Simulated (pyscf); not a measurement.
This saddle point was located with ωB97X-D3(BJ)/def2-SVP in PySCF.

```xyz
10

F     -0.7443    -1.0190     1.9330
C     -0.8702    -1.1496     0.6342
F     -1.0455    -2.4036     0.3025
F     -2.3159    -0.3174     0.2078
O      0.0977    -0.5515    -0.0599
Si    -0.0852     0.8505    -0.9253
F      1.3781     1.2198    -1.4274
F     -1.0284     0.6469    -2.1884
F     -0.6384     2.0290    -0.0129
H     -3.3802     0.2658    -0.0867
```
Charge 0, spin multiplicity 2.

Surface: doublet, charge 0. Lowest wavenumbers (cm⁻¹): 1933i, 28, 69, 104, 189.

Problem. Which two sides does it connect, and which bonds change?

Solution. F–C(F)(F)–O–Si(F)(F)–F + H atom (H•) ⇌ F–C•(F)–O–Si(F)(F)–F + hydrogen fluoride (HF), an atom transfer read from left to right: C–F broken and F–H formed. At ωB97M-D3(BJ)/def2-TZVP it lies +161.0 kJ/mol from the left side and +195.5 kJ/mol from the right (each side as separated species at their lowest minima found). From the product side, O=C(F)–F + F–Si•(F)–F + HF lies, by one bond made or cut, 59.3 kJ/mol under this saddle at ωB97M-D3(BJ). This is the saddle that the search found; another between the same sides may lie lower. The angle at the transferred F is 179°.
